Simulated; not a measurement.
# H5PSi, SMILES [SiH3]P: an active-space calculation

Computed with an electronic-structure code, Python API.

Notebook, run cell by cell (the value of a cell's last expression is shown):

In [1]:
```python
import dft as az
```

In [2]:
```python
geometry = (
    az.Crystal.molecule()
    .atom("Si", (-0.64083, -0.36155, -0.39592))
    .atom("P", (1.06131, -0.00912, 1.00768))
    .atom("H", (-1.8255, -0.60294, 0.42634))
    .atom("H", (-0.29892, -1.54433, -1.18463))
    .atom("H", (-0.89051, 0.76891, -1.29366))
    .atom("H", (0.66468, 1.26024, 1.38712))
    .atom("H", (1.92976, 0.48879, 0.05306))
)
```

In [3]:
```python
base = geometry.calculation().basis(gaussian="def2-SVP").correlation(active_electrons=6, active_orbitals=7)
for method in [None, "sc_nevpt2", "fic_mrcisd_q"]:
    report = (base if method is None else base.correlation(method)).run().report
    space = report["configurations"]
    state = space["states"][0]
    print(method or "casscf", f"total {report['free_energy_ev'] / 27.211386246:.6f} Ha, active-space state {state['energy']['hartree']:.6f} Ha, mean field {report['reference_energy_ev'] / 27.211386246:.6f} Ha")
    print("  determinants", state["n_determinants"], " natural occupations", [round(n, 3) for n in space["natural_occupations"]])
print("effectively unpaired electrons, sum of min(n, 2 - n):", round(sum(min(n, 2 - n) for n in space["natural_occupations"]), 3))
```
```text
casscf total -632.426649 Ha, active-space state -632.426649 Ha, mean field -632.373192 Ha
  determinants 1225  natural occupations [1.982, 1.978, 1.956, 0.03, 0.029, 0.013, 0.012]
sc_nevpt2 total -632.607789 Ha, active-space state -632.426496 Ha, mean field -632.373192 Ha
  determinants 1225  natural occupations [1.982, 1.978, 1.956, 0.03, 0.029, 0.013, 0.012]
fic_mrcisd_q total -632.656398 Ha, active-space state -632.426496 Ha, mean field -632.373192 Ha
  determinants 1225  natural occupations [1.982, 1.978, 1.956, 0.03, 0.029, 0.013, 0.012]
effectively unpaired electrons, sum of min(n, 2 - n): 0.169
```

Notes:
- Total energies depend on the basis set; only differences at equal settings carry meaning.
- The geometry is a force-field or estimated start, not a minimum of this method, and the basis set is short of its limit. The active space starts as a window about the frontier orbitals and is then optimised, not chosen by chemistry.
- It ran for 50 s on 1 thread of Arm Neoverse V1, with other jobs on the host, peak memory 0.27 GiB.
